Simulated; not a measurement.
**How the smallest direct gap on the k points sampled of rutile MgF2 moves with the method**

No measured value is used here.

```
level (code)                              value (eV)
----------------------------------------  ----------
LDA                                    6.80
PBE                                    7.15
r²SCAN                                 8.06
dielectric-dependent PBE hybrid       13.32
Hartree–Fock                          19.84
```

Computed values are for a static lattice.  Values are at the measured cell (atoms relaxed with PBEsol). Cutoffs and k meshes differ between the levels. The program's density-functional and Hartree–Fock values are scalar-relativistic unless marked +SOC, with PAW data made under PBE.

The program is a first-principles code.
